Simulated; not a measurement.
## Redistribution: C3H5F + C4H11N → C3H7N + C4H9F

Species: C3H5F (allyl fluoride) `C=CCF`, singlet; C4H11N (isobutylamine) `CC(C)CN`, singlet; C3H7N (allylamine) `C=CCN`, singlet; C4H9F `CC(C)CF`, singlet. The partners trade F for NH2; both sit on C, so the bond types are kept.

Shapes, held fixed at every level: PBE0-D4/def2-TZVP. Flexible molecules stand in one conformer, not always the lowest. Programs: an electronic-structure code. Electronic energies: no zero-point or thermal term.

| level | kind | ΔE (kJ/mol) | less CCSD(T)/CBS estimate | core time (sum over the molecules) |
| --- | --- | --- | --- | --- |
| HF/def2-TZVPP | Hartree–Fock | -3.1 | -3.4 | – |
| PBE-D4/def2-TZVPP | GGA | +2.1 | +1.8 | 30 s |
| B3LYP-D4/def2-TZVPP | global hybrid | +0.7 | +0.4 | 53 s |
| PBE0-D4/def2-TZVPP | global hybrid | +1.1 | +0.8 | 31 s |
| wB97X-V/def2-TZVPP | range-separated hybrid | -0.4 | -0.7 | 80 s |
| B2PLYP/def2-TZVPP | double hybrid | -0.2 | -0.5 | 65 s |
| CCSD(T)/def2-TZVPP | coupled cluster or CI | 0.0 | -0.3 | 76 min |
| CCSD(T)/CBS estimate | coupled cluster or CI | +0.3 | 0.0 | 81 min |

The highest level, CCSD(T)/CBS estimate, gives ΔE = +0.3 kJ/mol; the levels span -3.1 to +2.1. That is about zero within the method's error. They disagree on the sign: 5 of 8 are positive. The column of differences is taken from that level and isn't an error. No measured value is set beside it here. The CBS estimate extrapolates MP2 from def2-TZVPP and def2-QZVPP and adds CCSD(T) − MP2 in the triple-zeta set, cores frozen. Core time is wall time times threads, on shared x86 and Arm servers, and rough.

Cost: 28 of the runs behind this (inputs of 9 to 16 atoms) needed 1.5 s to 16 min of wall time each (median 5.5 s), on 1 to 4 threads of AMD EPYC 9R45 (Zen 5) or Arm Neoverse V1 (where recorded). Some hosts were shared with other jobs. The program was a development build.
